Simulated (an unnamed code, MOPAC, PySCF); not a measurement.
Pair of molecules: CH4 (SMILES C) (first 5 atoms) with C2H4 (SMILES C=C); geometry from B3LYP-D3(BJ)/def2-TZVP.
(charge 0, multiplicity 1):
```xyz
11

C      0.0112    -0.0139    -0.4492
H      0.5747     0.1408     0.4694
H      0.5880     0.3476    -1.2996
H     -0.1927    -1.0766    -0.5752
H     -0.9306     0.5309    -0.3922
C     -0.5213     0.0190     3.2557
C      0.5044     0.0043     4.0937
H     -0.9117    -0.8905     2.8157
H     -1.0121     0.9419     2.9714
H      0.8953     0.9147     4.5320
H      0.9958    -0.9188     4.3765
```

Monomers are frozen at their geometry in the pair; levels with a basis set take the counterpoise correction. Rows marked so take none.

Cores are frozen in the correlated methods. CBS(a, b) extrapolates the correlation energy as X⁻³ and adds the Hartree–Fock energy of set b. Rows in 3-21G, 6-31G*, STO-3G carry no dispersion term and start afresh at each structure (6-31G* with six Cartesian d functions). MP2/6-31G* freezes PySCF's default core. The state reached by PM7 isn't checked; PM7 holds dispersion and hydrogen-bond terms.

The values were computed with the unnamed code with Gaussian orbitals; MOPAC for PM7 (differences of heats of formation); PySCF for 3-21G rows, 6-31G* rows, STO-3G rows, the dispersion terms. Each number belongs to the level named beside it.

Other levels give for the interaction energy: PBE/def2-TZVPPD -0.16; B3LYP/def2-TZVPPD 0.34; B3LYP-D3(BJ)/def2-TZVPPD -0.56; wB97M-V/def2-TZVPPD -0.49; MP2/CBS(aug-cc-pVDZ, aug-cc-pVTZ) + ΔCCSD(T)/aug-cc-pVDZ -0.56 kcal/mol.

Common cheap choices:

| level | interaction energy (kcal/mol) | less -0.56 (MP2/CBS(aug-cc-pVDZ, aug-cc-pVTZ) + ΔCCSD(T)/aug-cc-pVDZ) |
|---|---|---|
| PM7 | -0.64 | -0.08 |
| HF/STO-3G (no counterpoise) | 0.16 | 0.72 |
| HF/3-21G (no counterpoise) | -0.14 | 0.41 |
| HF/6-31G* | 0.46 | 1.02 |
| HF/6-31G* (no counterpoise) | 0.10 | 0.66 |
| B3LYP/3-21G (no counterpoise) | -0.36 | 0.20 |
| B3LYP/6-31G* | 0.32 | 0.87 |
| MP2/6-31G* (no counterpoise) | -0.50 | 0.06 |
